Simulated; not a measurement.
```xyz
8

C    -0.966   -0.599   -0.913
S    -1.048    0.492    0.519
S     0.683    1.543    0.384
S     2.191    0.366    1.137
H    -0.874   -0.023   -1.833
H    -1.902   -1.161   -0.925
H    -0.133   -1.294   -0.809
H     2.048    0.677    2.440
```

Total charge 0; spin multiplicity 1.

**Question.** List the B3LYP/def2-TZVPP orbital energies in eV. (Estimate.)

**Answer.** Computed: Occupied: -2419.04, -2418.58, -2418.53, -277.68, -216.91, -216.53, -216.47, -161.51, -161.41, -161.22, -161.11, -161.05, -161.02, -160.95, -160.87, -160.79, -22.86, -21.08, -18.83, -16.30, -12.51, -12.16, -11.93, -10.71, -10.19, -9.63, -7.28, -7.17, -6.77. Lowest empty: -1.23, -0.48, 0.11, 0.75, 1.86, 2.52, 2.84, 3.94.

B3LYP here is the variant with VWN-RPA as its local correlation; programs differ in this.
